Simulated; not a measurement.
An input meant for B(CO)H3 (CH₃BO) (charge 0, singlet).

```yaml
crystal:
  periodic: [false, false, false]
  atoms:
    - {symbol: B, position_ang: [-0.011265, 0.002286, -0.532075]}
    - {symbol: C, position_ang: [0.013277, 0.006073, 0.972075]}
    - {symbol: O, position_ang: [0.039568, -0.001786, 2.115214]}
    - {symbol: H, position_ang: [1.159442, 0.003378, -0.863954]}
    - {symbol: H, position_ang: [-0.606124, 1.011610, -0.856624]}
    - {symbol: H, position_ang: [-0.594898, -1.021551, -0.834637]}
basis:
  gaussian: {orbitals: "6-31G*"}
hamiltonian: {xc: {name: wB97X-D}}
accuracy: high
scf: {lower_state_search: off}
```

```sh
$ dft run in.yaml --threads 2 --pin off --events-out ev --progress --plain --max-ram 4352MiB
```

It prints (some lines left out):

```
Error: YAML parse error: error: line 12 column 19: hamiltonian.xc: no functional is named "wB97X-D"; the names, which are not case-sensitive, are SVWN5, SPW92, PBE, PBE0, PBEsol, revPBE, revPBE0, RPBE, rPW86-PBE, HSE06, wPBEh, LC-wPBE, HISS, HF, BLYP, B3LYP, B3LYP5, BHLYP, CAM-B3LYP, r2SCAN, r2SCANh, r2SCAN0, r2SCAN50, B97, wB97, wB97X, wB97X-V, B97M-V, wB97M-V, B2PLYP, B2GP-PLYP, PBE0-DH, PBE-QIDH
10 | basis:
11 |   gaussian: {orbitals: "6-31G*"}
12 | hamiltonian: {xc: {name: wB97X-D}}
13 | accuracy: high
14 | scf: {lower_state_search: off}
```

Problem. What is wrong with this run?

Solution. The method's name isn't one that the program takes here. The input was rejected before any iteration.

Run time: the calculation behind this (6 atoms in its input) lasted 0.05 s of wall time on 2 threads of AMD EPYC 7R43. The host was shared, so the time is rough. The program was a development build.
